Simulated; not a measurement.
Consider the substitution at a C–C bond: acetone + `N=C(O)Cl` → `C/N=C(/O)Cl` + acetaldehyde.

Program: an electronic-structure code. Geometries: PBE0-D4/def2-TZVP. ΔE: electronic, gas phase. CCSD(T)/CBS is the MP2 limit (def2-TZVPP, def2-QZVPP) plus CCSD(T) − MP2 in def2-TZVPP, frozen cores. This one scheme is used for every species. DFT in def2-TZVPP. B3LYP here is the variant with VWN-RPA as its local correlation; programs differ in this. HSE06 is defined as in plane-wave codes. Each species was taken in one conformer, which may not be the lowest.

| level | ΔE (kJ/mol) | difference from CCSD(T)/CBS |
| --- | --- | --- |
| LDA (SPW92) | 49.3 | -3.5 |
| PBE-D4 | 48.6 | -4.2 |
| revPBE-D4 | 48.6 | -4.2 |
| BLYP-D4 | 45.9 | -6.9 |
| r2SCAN-D4 | 54.5 | 1.7 |
| B97M-V | 54.9 | 2.1 |
| PBE0-D4 | 52.0 | -0.8 |
| B3LYP-D4 | 49.0 | -3.8 |
| r2SCANh-D4 | 55.1 | 2.3 |
| r2SCAN0-D4 | 55.9 | 3.1 |
| HSE06-D4 | 51.8 | -1.0 |
| BHLYP-D4 | 52.2 | -0.6 |
| CAM-B3LYP-D4 | 51.4 | -1.4 |
| ωB97X-V | 53.2 | 0.4 |
| ωB97M-V | 54.8 | 2.0 |
| B2PLYP | 50.1 | -2.7 |
| PBE-QIDH | 53.4 | 0.6 |
| revPBE | 48.9 | -3.9 |
| BLYP | 46.3 | -6.5 |
| r2SCAN | 54.6 | 1.8 |
| PBE0 | 52.4 | -0.4 |
| r2SCANh | 55.3 | 2.5 |
| r2SCAN0 | 56.1 | 3.3 |
| HSE06 | 52.2 | -0.6 |
| CAM-B3LYP | 51.8 | -1.0 |
| LC-ωPBE | 55.4 | 2.6 |
| RPA@PBE/def2-TZVPP | 49.1 | -3.7 |
| HF/def2-SVP | 49.4 | -3.4 |
| MP2/def2-SVP | 46.7 | -6.1 |
| HF/def2-TZVPP | 55.9 | 3.1 |
| MP2/def2-TZVPP | 51.1 | -1.7 |
| SCS-MP2/def2-TZVPP | 49.7 | -3.1 |
| CCSD/def2-TZVPP | 53.0 | 0.2 |
| CCSD(T)/def2-TZVPP | 51.8 | -1.0 |
| HF/def2-QZVPP | 55.8 | 3.0 |
| MP2/def2-QZVPP | 51.6 | -1.2 |
| SCS-MP2/def2-QZVPP | 50.3 | -2.5 |
| HF/CBS(def2) | 55.8 | 3.0 |
| MP2/CBS(def2) | 52.0 | -0.8 |
| CCSD/CBS(def2) | 53.9 | 1.1 |
| CCSD(T)/CBS | 52.8 | 0 |

Largest T1 diagnostic among the species: 0.014.

From PBE to PBE0 (25 % exact exchange), in def2-TZVPP and without D4, ΔE moves by +3.4 kJ/mol. In def2-TZVPP, CCSD(T) changes the Hartree–Fock value by −4.1 kJ/mol (the triples alone add −1.1 kJ/mol) and MP2 changes it by −4.8 kJ/mol. Leaving LDA and LC-ωPBE aside and taking each functional with its dispersion term where it has one, the values spread over 10.0 kJ/mol, from BLYP-D4 to r2SCAN0-D4.

CCSD(T)/CBS has its own doubt, a few kJ/mol and more with outer-core shells, so smaller differences from it don't rank the levels.

Wall times of runs on species here (6 to 10 atoms): LC-wPBE/def2-TZVPP single point (3 runs), 0.8 to 3.6 s each; PBE0-D4/def2-TZVPP single point (4 runs), 0.75 to 4.3 s each; CAM-B3LYP-D4/def2-TZVPP single point (4 runs), 0.9 to 4.9 s each; r2SCAN0-D4/def2-TZVPP single point (4 runs), 1.4 to 8 s each; wB97M-V/def2-TZVPP single point (4 runs), 2.9 to 16 s each; PBE0-D4/def2-TZVP vibrational analysis (4 runs), 21 s to 3.1 min each. They ran on 2 to 4 threads of Arm Neoverse V1 or Arm Neoverse V2 (where recorded). Some hosts were shared, and the program was a development build.
